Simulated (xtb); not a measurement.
CH₂NO (SMILES N[C]=O), doublet, at a GFN2-xTB geometry. Base run: GFN2-xTB (xtb).

The xtb input:
```
$ xtb mol.xyz --gfn 2 --chrg 0 --uhf 1 --json

# file mol.xyz
5

O     -0.26239492     1.20792016    -0.01400583
C     -0.41467571     0.01679901     0.00061495
N      0.43485650    -0.99377497     0.01109142
H      0.09501155    -1.93993374     0.02313653
H      1.44820656    -0.86779678     0.00758046
```

Each row names what was changed in the base input (with any setting that the change needs).

```tsv
change	ΔE vs base (eV)	SCF cycles	dipole (D)
base	0.00	10	4.10
charge = 0; multiplicity = 4	7.34	11	4.78
charge = 1; multiplicity = 1	12.75	11	-
charge = 1; multiplicity = 3	16.71	11	-
charge = 0; multiplicity = 6	21.25	11	1.04
charge = -1; multiplicity = 1	-3.57	10	-
charge = 2; multiplicity = 2	37.99	11	-
```

All states are at the same geometry, so the differences are vertical. In GFN-xTB differences between charges lack an empirical shift and aren't ionisation energies, and spin states lack spin polarisation.
